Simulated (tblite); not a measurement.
C₅H₉S (doublet state).
Numbering: `[CH2:1][C@H:2]1[CH2:3][C@@H:4]([SH:5])[CH2:6]1` (hydrogens: H7, H8 on C1; H9 on C2; H10, H11 on C3; H12 on C4; H13 on S5; H14, H15 on C6)

Cartesian coordinates in Å at the GFN2-xTB level; atoms count from 1:
```
atom  x, y, z in Å
C1    -2.0653    0.4511   -0.3256
C2    -0.9877   -0.2575    0.3453
C3     0.2035   -0.7540   -0.5370
C4     1.1840   -0.2031    0.4985
S5     2.5754    0.8012   -0.1354
C6     0.0511    0.6000    1.1336
H7    -1.8405    1.2964   -0.9480
H8    -3.0895    0.1555   -0.2151
H9    -1.3705   -1.0699    0.9640
H10    0.2538   -0.2123   -1.4793
H11    0.2430   -1.8247   -0.7264
H12    1.6020   -0.9630    1.1584
H13    3.2125   -0.2137   -0.7153
H14    0.0480    1.6357    0.8004
H15   -0.0243    0.5665    2.2176
```

Computed geometry: GFN2-xTB, gas phase. This method treats the open shell by occupation alone, without spin polarisation.

Masses are those of the commonest isotopes; rigid-rotor values at the optimised geometry. The values belong to one conformer with, in the numbering `[CH2:1][C@H:2]1[CH2:3][C@@H:4]([SH:5])[CH2:6]1`, H–C1–C2–C3 -53° and 127°, C3–C4–S5–H -70°, C1–C2–C3–C4 134°, C2–C3–C4–S5 -133°, C3–C4–C6–C2 15°, C1–C2–C6–C4 -134°.

Give the principal moments of inertia and the rotational constants in MHz.

Ia = 71.48, Ib = 318.14, Ic = 328.33 u·Å²; 505379 MHz·u·Å²/I gives A = 7071, B = 1589, C = 1539 MHz.

What kind of rotor is it?

A near-prolate asymmetric top. Ray's parameter κ = (2B − A − C)/(A − C) = -0.982; −1 is the prolate and +1 the oblate limit.

Is it planar, by Δ = Ic − Ia − Ib?

Not planar: Δ = Ic − Ia − Ib = -61.29 u·Å². For a rigid frame Δ = −2 Σ m c², so Σ m c² = 30.64 u·Å² lies off the ab plane: 11.21 from hydrogen and 19.44 from heavier atoms. The atom farthest from that plane is 1.78 Å away.

List the rotational levels J(Ka,Kc) to J = 3 (MHz).

Above 0(0,0):
J = 1: 1(0,1) 3128, 1(1,1) 8610, 1(1,0) 8659
J = 2: 2(0,2) 9383, 2(1,2) 14816, 2(1,1) 14964, 2(2,1) 31410, 2(2,0) 31411
J = 3: 3(0,3) 18765, 3(1,3) 24125, 3(1,2) 24421, 3(2,2) 40794, 3(2,1) 40795, 3(3,1) 68328, 3(3,0) 68328
Those of J = 1 are B + C, A + C and A + B.

For this open shell read J as N, the rotation without spin; fine and hyperfine splittings come on top. Its GFN2-xTB frequencies are all real (lowest 68 cm⁻¹). Constants of a rigid frame at the computed geometry: no zero-point averaging, no centrifugal distortion.

Wall times with 15 atoms in the input: GFN2-xTB geometry optimisation, 0.36 s; GFN2-xTB harmonic vibrations run, 0.37 s. They ran on one thread of Arm Neoverse V1. This isn't a like-for-like benchmark. The hosts were shared with other jobs.
